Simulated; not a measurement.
## hcp Mg

Computed with PBE (plane waves, PAW).

Numerical settings: plane-wave cutoff 500 eV, 24×24×1 k mesh (along the axes of the cell as run), Fermi–Dirac smearing 0.1 eV, scalar-relativistic PAW data made under PBE.

Cell: relaxed at this level.

```
Item                                  Result
---------------------------------  ---------
surface energy of the (0001) face  0.54 J/m²
work function of the (0001) face     3.71 eV
```

The slab of 6 atoms is relaxed and unreconstructed.

Computing time: around 2.0 core-minutes (rough).
